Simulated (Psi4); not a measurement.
**UBLYP/def2-SVPD run of C2H5Mg (SMILES C[CH2][Mg])**

What is the vertical doublet–quartet gap of C2H5Mg at UBLYP/def2-SVPD? The job is set up through a Python script.

The results are computed with Psi4 1.11.

1 further run of the same task is left out (set aside as unsound or not needed).

## (1) The molecule

C2H5Mg: 8 atoms, total charge 0, spin state doublet. SMILES: `C[CH2][Mg]`. Geometry: relaxed at PBE0-D4/def2-TZVP.

Bond lengths: C1–C2 1.523 Å, C2–Mg3 2.144 Å, C1–H4 1.098 Å, C1–H5 1.094 Å, C1–H6 1.094 Å, C2–H7 1.097 Å, C2–H8 1.096 Å. Some angles: C1–C2–Mg3 115.2°, C1–C2–H7 111.1°, C1–C2–H8 111.1°, Mg3–C2–H7 106.2°, Mg3–C2–H8 106.2°, C2–C1–H4 112.4°, C2–C1–H5 112.1°, C2–C1–H6 112.1°, H7–C2–H8 106.5°, H4–C1–H5 106.6°.

## (2) The energy at UBLYP/def2-SVPD

c2h5mg.xyz reads:

```xyz
8
C2H5Mg
C     -0.504000     0.584100    -0.268400
C      0.312100    -0.638400     0.131900
Mg     2.136000    -0.216800     1.176100
H     -1.426400     0.315800    -0.799200
H      0.054600     1.252400    -0.931000
H     -0.804700     1.179700     0.599100
H      0.592000    -1.230700    -0.747400
H     -0.267500    -1.303400     0.783000
```

run.py reads:

```python
import psi4

psi4.set_memory(1600000000)
psi4.set_num_threads(1)
psi4.set_output_file('psi4.out', False)

with open('c2h5mg.xyz') as f:
    atoms = ''.join(f.readlines()[2:])
molecule = psi4.geometry('0 2\n' + atoms + 'symmetry c1')

psi4.set_options({
    'reference': 'uks',
    'puream': True,
    'e_convergence': 1e-09,
    'd_convergence': 1e-08,
    'scf_type': 'pk',
    'dft_radial_points': 99,
    'dft_spherical_points': 590,
    'maxiter': 200,
})

e_tot = psi4.energy("blyp/def2-SVPD", molecule=molecule)
print('E =', round(e_tot, 9))
```

Started as:

```sh
python run.py
```

psi4.out:

```text
[...]
  Running in c1 symmetry.
[...]
  Nuclear repulsion =   76.807664808408987
[...]
  Multiplicity = 2
[...]
  Nalpha       = 15
  Nbeta        = 14
[...]
    Number of basis functions: 101
[...]
   @UKS iter   1:  -278.41595952513899    1.01285e-01   1.05056e-02 ADIIS/DIIS
[...]
   @UKS iter  13:  -279.08078852656041   -2.29079e-11   8.00022e-09 DIIS
[...]
   @S^2 Observed:                7.529260884E-01
[...]
    Orbital Energies [Eh]
    ---------------------
    Alpha Occupied:
       1A    -46.284215     2A     -9.908832     3A     -9.891615
       4A     -2.930402     5A     -1.732816     6A     -1.732691
       7A     -1.727776     8A     -0.650508     9A     -0.518296
      10A     -0.373291    11A     -0.353362    12A     -0.312174
      13A     -0.287431    14A     -0.212028    15A     -0.132316
    Alpha Virtual:
      16A     -0.046747    17A     -0.044929    18A     -0.004529
      19A      0.030567    20A      0.037625    21A      0.039191
      22A      0.047944    23A      0.076401    24A      0.095422
      25A      0.097433    26A      0.100477    27A      0.106404
[...]
  @UKS Final Energy:  -279.08078852656041
   => Energetics <=
    Nuclear Repulsion Energy =             76.8076648084089868
    One-Electron Energy =                -537.0072707442218416
    Two-Electron Energy =                 210.2070218930656438
    DFT Exchange-Correlation Energy =     -29.0882044838131577
    Empirical Dispersion Energy =           0.0000000000000000
    VV10 Nonlocal Energy =                  0.0000000000000000
    Total Energy =                       -279.0807885265604114
[...]
 Multipole Moments:
 ------------------------------------------------------------------------------------
     Multipole            Electronic (a.u.)      Nuclear  (a.u.)        Total (a.u.)
 ------------------------------------------------------------------------------------
 L = 1.  Multiply by 2.5417464519 to convert [e a0] to [Debye]
 Dipole X            :          6.0087980           -5.8789063            0.1298917
 Dipole Y            :         -0.7049581            0.6971001           -0.0078580
 Dipole Z            :          3.3410069           -3.2684282            0.0725787
 Magnitude           :                                                    0.1490010
[...]
```

The script printed:

```text
E = -279.080788527
```

Run time: 26 s. Hardware: 1 thread of Intel Xeon 6975P-C (Granite Rapids), shared host; peak memory 0.75 GiB.

## (3) The quartet at the same level

c2h5mg.xyz is that of step 2.

job.py reads:

```python
import psi4

psi4.set_memory(1600000000)
psi4.set_num_threads(1)
psi4.core.set_output_file('c2h5mg.out', False)

with open('c2h5mg.xyz') as f:
    atoms = ''.join(f.readlines()[2:])
mol = psi4.geometry('0 4\n' + atoms + 'symmetry c1\nno_reorient\nno_com')

psi4.set_options({
    'reference': 'uks',
    'puream': True,
    'e_convergence': 1e-09,
    'd_convergence': 1e-08,
    'scf_type': 'pk',
    'dft_radial_points': 99,
    'dft_spherical_points': 590,
    'maxiter': 200,
})

energy_value = psi4.energy("blyp/def2-SVPD")
print(f'blyp/def2-SVPD energy: {energy_value:.10f} Eh')
```

Started as:

```sh
python job.py
```

c2h5mg.out:

```text
[...]
  Running in c1 symmetry.
[...]
  Nuclear repulsion =   76.807664808408987
[...]
  Multiplicity = 4
[...]
  Nalpha       = 16
  Nbeta        = 13
[...]
    Number of basis functions: 101
[...]
   @UKS iter   1:  -278.48610794498387    3.11362e-02   8.53062e-03 ADIIS/DIIS
[...]
   @UKS iter  13:  -278.92343734062791   -1.16529e-11   6.22204e-09 DIIS
[...]
   @S^2 Observed:                3.752170382E+00
[...]
    Orbital Energies [Eh]
    ---------------------
    Alpha Occupied:
       1A    -46.319944     2A     -9.997019     3A     -9.964316
       4A     -2.964759     5A     -1.766849     6A     -1.766356
       7A     -1.762805     8A     -0.727425     9A     -0.595003
      10A     -0.443252    11A     -0.426332    12A     -0.383115
      13A     -0.351641    14A     -0.303801    15A     -0.152890
      16A     -0.067962
    Alpha Virtual:
      17A     -0.057184    18A     -0.026036    19A      0.014798
      20A      0.020867    21A      0.022896    22A      0.030612
      23A      0.053348    24A      0.064637    25A      0.067600
[...]
  @UKS Final Energy:  -278.92343734062791
   => Energetics <=
    Nuclear Repulsion Energy =             76.8076648084089868
    One-Electron Energy =                -535.3160765271090895
    Two-Electron Energy =                 208.5986336632279006
    DFT Exchange-Correlation Energy =     -29.0136592851557005
    Empirical Dispersion Energy =           0.0000000000000000
    VV10 Nonlocal Energy =                  0.0000000000000000
    Total Energy =                       -278.9234373406279133
[...]
 Multipole Moments:
 ------------------------------------------------------------------------------------
     Multipole            Electronic (a.u.)      Nuclear  (a.u.)        Total (a.u.)
 ------------------------------------------------------------------------------------
 L = 1.  Multiply by 2.5417464519 to convert [e a0] to [Debye]
 Dipole X            :        -44.1891070           42.7618566           -1.4272504
 Dipole Y            :          5.0094841           -5.1279608           -0.1184767
 Dipole Z            :        -23.8593037           23.0522021           -0.8071016
 Magnitude           :                                                    1.6439263
[...]
```

On the terminal:

```text
blyp/def2-SVPD energy: -278.9234373406 Eh
```

Run time: 26 s. Hardware: 1 thread of Intel Xeon 6975P-C (Granite Rapids), shared host; peak memory 0.73 GiB.

## (4) Outcome

Level: UBLYP/def2-SVPD.

```
                                        quantity          value
                           doublet: total energy  -279.08079 Eh
                          doublet: dipole moment         0.38 D
     doublet: HOMO energy (highest over α and β)       -3.60 eV
      doublet: LUMO energy (lowest over α and β)       -2.70 eV
                                   doublet: ⟨S²⟩          0.753
                           quartet: total energy  -278.92344 Eh
                          quartet: dipole moment         4.18 D
     quartet: HOMO energy (highest over α and β)       -1.85 eV
                                   quartet: ⟨S²⟩          3.752
vertical energy of the quartet above the doublet       4.282 eV
```

What this shows: At this shape the quartet lies 4.28 eV (99 kcal/mol) above the doublet.
